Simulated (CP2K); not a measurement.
# LiH (SMILES [LiH]) at 3 levels

Aim: a comparison of 3 runs (HF/STO-3G, AM1, PM6) of LiH. 

The results are computed with CP2K 2026.2.

3 further runs of the same task are left out: 1 that didn't finish, 2 set aside as unsound or not needed.

### 1 The structure to begin with

LiH has 2 atoms, charge 0, and is taken as a singlet. SMILES: `[LiH]`. The Li1–H2 distance was set to 2.872 Å, away from the relaxed value.

### 2 The energy at HF/STO-3G (run 1)

calc.inp

```
&GLOBAL
  PROJECT calc
  RUN_TYPE ENERGY
  PRINT_LEVEL MEDIUM
&END
&FORCE_EVAL
  METHOD Quickstep
  &DFT
    BASIS_SET_FILE_NAME ./sto_3g.basis
    POTENTIAL_FILE_NAME POTENTIAL
    &QS
      METHOD GAPW
      EPS_DEFAULT 1.0E-10
    &END
    &MGRID
      CUTOFF 280
      REL_CUTOFF 50
      NGRIDS 4
    &END
    &POISSON
      PERIODIC NONE
      POISSON_SOLVER MULTIPOLE
    &END
    &SCF
      SCF_GUESS ATOMIC
      EPS_SCF 1.0E-07
      MAX_SCF 150
      ADDED_MOS 10
      &DIAGONALIZATION
        ALGORITHM STANDARD
      &END
      &MIXING
        METHOD DIRECT_P_MIXING
        ALPHA 0.4
      &END
    &END
    &XC
      &XC_FUNCTIONAL NONE
      &END
      &HF
        FRACTION 1
        &SCREENING
          EPS_SCHWARZ 1.0E-10
        &END
        &MEMORY
          MAX_MEMORY 1050
        &END
      &END
    &END
    &PRINT
      &MOMENTS
        PERIODIC F
        REFERENCE COM
        MAX_MOMENT 1
      &END
      &MO ON
        ENERGIES T
        OCCUPATION_NUMBERS T
        NDIGITS 6
        &EACH
          QS_SCF 0
        &END
        ADD_LAST NUMERIC
      &END
      &LOWDIN ON
      &END
      &HIRSHFELD OFF
      &END
    &END
  &END
  &SUBSYS
    &CELL
      ABC 9.4 9.4 12.3
      PERIODIC NONE
    &END
    &COORD
      Li     0.000000     0.000000    -1.276600
      H      0.000000     0.000000     1.595700
    &END
    &TOPOLOGY
      &CENTER_COORDINATES
      &END
    &END
    &KIND Li
      BASIS_SET STO-3G
      POTENTIAL ALL
      LEBEDEV_GRID 194
      RADIAL_GRID 100
    &END
    &KIND H
      BASIS_SET STO-3G
      POTENTIAL ALL
      LEBEDEV_GRID 194
      RADIAL_GRID 100
    &END
  &END
&END
```

The run is started by

```sh
$ OMP_NUM_THREADS=1 cp2k.psmp -i calc.inp > calc.out 2>&1
```

Output:

```text
CP2K| version string:                                       CP2K version 2026.2
[...]
 GLOBAL| Method name                                                        CP2K
[...]
 GLOBAL| Run type                                                         ENERGY
[...]
 *** WARNING in qs_environment.F:2210 :: More added MOs requested than     ***
 *** available. The full set of unoccupied MOs will be used. Use           ***
 *** 'ADDED_MOS -1' to always use all available MOs and to get rid of this ***
[...]
 DFT| Spin restricted Kohn-Sham (RKS) calculation                            RKS
 DFT| Multiplicity                                                             1
[...]
 DFT| Charge                                                                   0
[...]
 QS| Method:                                                                GAPW
[...]
 QS| Density cutoff [a.u.]:                                                140.0
[...]
 QS| Relative density cutoff [a.u.]:                                        25.0
[...]
                             - Atoms:                                          2
[...]
                             - Spherical basis functions:                      6
[...]
 Number of electrons:                                                          4
[...]
     1 P_Mix/Diag. 0.40E+00    0.3     0.75251128        -7.5217610343 -7.52E+00
[...]
    13 DIIS/Diag.  0.29E-07    0.3     0.00000007        -7.7253497464 -1.00E-13
  *** SCF run converged in    13 steps ***
[...]
  Overlap energy of the core charge distribution:               0.00000000000000
  Self energy of the core charge distribution:                 -7.75760677378165
  Core Hamiltonian energy:                                      1.00527095165277
  Hartree energy:                                               3.31578110640182
  Exchange-correlation energy:                                  0.00000000000000
  Hartree-Fock Exchange energy:                                -2.08823200191098
[...]
                     Mulliken Population Analysis
 #  Atom  Element  Kind  Atomic population                           Net charge
       1     Li       1          2.945778                              0.054222
       2     H        2          1.054222                             -0.054222
 # Total charge                              4.000000                  0.000000
[...]
  Dipole moment [Debye]
    X=  0.1304412E-09 Y=  0.1304391E-09 Z= -0.5179335E+01  Total=      5.1793349
 ENERGY| Total FORCE_EVAL ( QS ) energy [hartree]             -7.725349746420695
[...]
```

Run time: 4.5 s. Hardware: 1 thread of Arm Neoverse V1, shared host; peak memory 0.53 GiB.

### 3 The energy at AM1 (run 2)

run.inp

```
&GLOBAL
   PROJECT run
   RUN_TYPE ENERGY
   PRINT_LEVEL MEDIUM
&END

&FORCE_EVAL
   METHOD Quickstep
   &DFT
      CHARGE 0
      MULTIPLICITY 1
      &QS
         METHOD AM1
         EPS_DEFAULT 1.0E-10
         &SE
            &COULOMB
               CUTOFF [angstrom] 50
               RC_RANGE [angstrom] 0
            &END
            &EXCHANGE
               CUTOFF [angstrom] 50
               RC_RANGE [angstrom] 0
            &END
         &END
      &END
      &POISSON
         PERIODIC NONE
         POISSON_SOLVER ANALYTIC
      &END
      ! SCF settings
      &SCF
         SCF_GUESS ATOMIC
         EPS_SCF 1.0E-07
         MAX_SCF 50
         &OT ON
            MINIMIZER DIIS
            PRECONDITIONER FULL_SINGLE_INVERSE
         &END
         &OUTER_SCF
            EPS_SCF 1.0E-07
            MAX_SCF 10
         &END
      &END
      ! extra output
      &PRINT
         &MOMENTS
            PERIODIC F
            REFERENCE COM
            MAX_MOMENT 1
         &END
         &MO_CUBES
            NLUMO 3
            NHOMO -1
            WRITE_CUBE F
         &END
         &HIRSHFELD OFF
         &END
      &END
   &END
   ! atoms, cell and kinds
   &SUBSYS
      ! vacuum box
      &CELL
         ABC [angstrom] 12 12 14.9
         PERIODIC NONE
      &END
      &COORD
         UNIT bohr
         Li     0.0000000     0.0000000    -2.4124244
         H      0.0000000     0.0000000     3.0154360
      &END
      &TOPOLOGY
         &CENTER_COORDINATES
         &END
      &END
   &END
&END
```

The run is started by

```sh
$ OMP_NUM_THREADS=1 cp2k.psmp run.inp > run.out
```

Output:

```text
CP2K| version string:                                       CP2K version 2026.2
[...]
 GLOBAL| Method name                                                        CP2K
[...]
 GLOBAL| Run type                                                         ENERGY
[...]
                             - Atoms:                                          2
[...]
                             - Spherical basis functions:                      5
[...]
 Number of electrons:                                                          2
[...]
     1 OT DIIS     0.80E-01    0.0     0.12637522        -0.5590742006 -5.59E-01
[...]
    18 OT DIIS     0.80E-01    0.0     3.0409E-09        -0.6009080718 -2.95E-14
  *** SCF run converged in    18 steps ***
  Core-core repulsion energy [eV]:                              4.53493801352945
  Core Hamiltonian energy [eV]:                               -20.73238518049869
  Two-electron integral energy [eV]:                           -0.30818607543543
  Electronic energy [eV]:                                     -20.88647821821640
  Total energy [eV]:                                          -16.35154020468695
  Atomic reference energy [eV]:                                20.44939849194125
  Heat of formation [kcal/mol]:                                94.49886452869877
[...]
 SE_DIPOLE| Moment [Debye]          0.00000000       0.00000000       8.52390035
 SE_DIPOLE| Derivative [a.u.]       0.00000000       0.00000000       0.00000000
 *** WARNING in qs_scf_post_se.F:140 :: Printing of MO cube files not ***
 *** implemented for Semi-Empirical method.                           ***
 ENERGY| Total FORCE_EVAL ( QS ) energy [hartree]             -0.600908071815951
[...]
```

It took 0.38 s on 1 thread of Arm Neoverse V1, shared host.

### 4 A single-point energy at PM6 (run 3)

qs.inp

```
&GLOBAL
 PROJECT_NAME qs
 RUN_TYPE ENERGY
 PRINT_LEVEL MEDIUM
&END GLOBAL

&FORCE_EVAL
 METHOD QS
 &DFT
  &QS
   METHOD PM6
   EPS_DEFAULT 1.0E-10
   &SE
    &COULOMB
     CUTOFF [angstrom] 50
     RC_RANGE [angstrom] 0
    &END COULOMB
    &EXCHANGE
     CUTOFF [angstrom] 50
     RC_RANGE [angstrom] 0
    &END EXCHANGE
   &END SE
  &END QS
  &POISSON
   PERIODIC NONE
   POISSON_SOLVER ANALYTIC
  &END POISSON
  &SCF
   SCF_GUESS ATOMIC
   EPS_SCF 1.0E-07
   MAX_SCF 150
   &DIAGONALIZATION
    ALGORITHM STANDARD
   &END DIAGONALIZATION
   &MIXING
    METHOD DIRECT_P_MIXING
    ALPHA 0.4
   &END MIXING
  &END SCF
  &PRINT
   &MOMENTS
    PERIODIC F
    REFERENCE COM
    MAX_MOMENT 1
   &END MOMENTS
   &MO ON
    ENERGIES T
    OCCUPATION_NUMBERS T
    NDIGITS 6
    &EACH
     QS_SCF 0
    &END EACH
    ADD_LAST NUMERIC
   &END MO
   &HIRSHFELD OFF
   &END HIRSHFELD
  &END PRINT
 &END DFT
 &SUBSYS
  &CELL
   ABC 12 12 14.9
   PERIODIC NONE
  &END CELL
  &COORD
   Li     6.000000     6.000000     6.013850
   H      6.000000     6.000000     8.886150
  &END COORD
 &END SUBSYS
&END FORCE_EVAL
```

The run is started by

```sh
$ OMP_NUM_THREADS=1 cp2k.psmp qs.inp > qs.out
```

Output:

```text
CP2K| version string:                                       CP2K version 2026.2
[...]
 GLOBAL| Method name                                                        CP2K
[...]
 GLOBAL| Run type                                                         ENERGY
[...]
                             - Atoms:                                          2
[...]
                             - Spherical basis functions:                      5
[...]
 Number of electrons:                                                          2
[...]
     1 P_Mix/Diag. 0.40E+00    0.0     0.99748498        -0.1812368245 -1.81E-01
[...]
    18 DIIS/Diag.  0.82E-09    0.0     2.6706E-09        -0.5222679147 -9.44E-15
  *** SCF run converged in    18 steps ***
  Core-core repulsion energy [eV]:                              4.68474539640185
  Core Hamiltonian energy [eV]:                               -20.25066959821904
  Two-electron integral energy [eV]:                            2.70858299768302
  Electronic energy [eV]:                                     -18.89637809937753
  Total energy [eV]:                                          -14.21163270297567
  Atomic reference energy [eV]:                                19.88184149194125
  Heat of formation [kcal/mol]:                               130.75813135473709
[...]
 SE_DIPOLE| Moment [Debye]          0.00000000      -0.00000000       7.15804686
 SE_DIPOLE| Derivative [a.u.]       0.00000000       0.00000000       0.00000000
 ENERGY| Total FORCE_EVAL ( QS ) energy [hartree]             -0.522267914704071
[...]
```

Run time: 0.26 s. Hardware: 1 thread of Arm Neoverse V1, shared host.

### 5 Overview of the runs

| run | level | scheme | iteration cap | energy (Eh) | dipole moment (D) | HOMO energy (eV) | wall time |
| --- | --- | --- | --- | --- | --- | --- | --- |
| 1 | HF/STO-3G | GAPW | 150 | -7.725350 | 5.18 | -4.98 | 4.5 s |
| 2 | AM1 | – | 50 | -0.600908 | 8.52 | – | 0.38 s |
| 3 | PM6 | – | 150 | -0.522268 | 7.16 | -4.11 | 0.26 s |

### 6 Summary of results

| quantity | value |
| --- | --- |
| run 3: total energy | -0.52227 Eh |
| run 3: dipole moment | 7.16 D |
| run 3: HOMO energy | -4.11 eV |
| run 3: heat of formation | 130.8 kcal/mol |

In words: The dipole moment (its size) runs from 5.18 D (HF/STO-3G) to 8.52 D (AM1). The two ends differ in method and basis and Hamiltonian. In run 1 the basis is minimal, so the values are rough. Force-field and semi-empirical energies have zeros of their own, so their totals don't compare. All runs together took 5.2 s, the longest 4.5 s.
